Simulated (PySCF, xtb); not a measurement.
Bonds broken one at a time in the series CF3-X. All species are isolated molecules in the gas phase. Strings in code marks are SMILES. Quantity: homolytic bond dissociation enthalpy at 298 K (no spin–orbit term). Thermal and zero-point terms are GFN2-xTB rigid-rotor harmonic values (xtb). Level 1: PBE-D3(BJ)/def2-TZVP // B3LYP-D3(BJ)/def2-TZVP (PySCF). Level 2: B3LYP-D3(BJ)/def2-TZVP (PySCF). B3LYP has the VWN-RPA correlation part, as in Gaussian.

```json
[
 {"case": "C–Ge bond of `F[C](F)(F)[GeH3]`, giving `F[C](F)F` and `[GeH3]`", "level 1 (kcal/mol)": "72.5", "level 2 (kcal/mol)": "71.6"},
 {"case": "C–Br bond of `FC(F)(F)Br`, giving `F[C](F)F` and `[Br]`", "level 1 (kcal/mol)": "74.9", "level 2 (kcal/mol)": "69.0"},
 {"case": "C–Si bond of `FC(F)(F)[SiH3]`, giving `F[C](F)F` and `[SiH3]`", "level 1 (kcal/mol)": "80.4", "level 2 (kcal/mol)": "81.1"},
 {"case": "C–Cl bond of `FC(F)(F)Cl`, giving `F[C](F)F` and `[Cl]`", "level 1 (kcal/mol)": "88.5", "level 2 (kcal/mol)": "82.2"},
 {"case": "B–C bond of `BC(F)(F)F`, giving `F[C](F)F` and `[BH2]`", "level 1 (kcal/mol)": "100.1", "level 2 (kcal/mol)": "99.5"},
 {"case": "F–C bond of `FC(F)(F)Cl`, giving `F[C](F)Cl` and `[F]`", "level 1 (kcal/mol)": "124.2", "level 2 (kcal/mol)": "withheld"},
 {"case": "C–F bond of `CC(F)(F)F`, giving `C[C](F)F` and `[F]`", "level 1 (kcal/mol)": "128.4", "level 2 (kcal/mol)": "122.2"},
 {"case": "F–C bond of `FC(F)F`, giving `F[CH]F` and `[F]`", "level 1 (kcal/mol)": "129.2", "level 2 (kcal/mol)": "122.8"}
]
```

Question: Fit level 2 = a + b·x to the 7 complete rows by least squares, with x = level 1 in kcal/mol. Give a, b and the rms residual, and predict the withheld value.

Answer: Means of the 7 rows: x̄ = 96.286, ȳ = 92.629 kcal/mol. Σ(x − x̄)² = 3465.3 and Σ(x − x̄)(y − ȳ) = 3238.8, so b = 0.935 and a = ȳ − b·x̄ = 2.60 kcal/mol. The rms residual is 2.59 kcal/mol. At x = 124.2 the line gives 118.7 kcal/mol. The run for F–C bond of `FC(F)(F)Cl`, giving `F[C](F)Cl` and `[F]` gave 117.7 kcal/mol, so the line is off by 1.0 kcal/mol, within twice the rms residual.

Codes: PySCF, xtb.
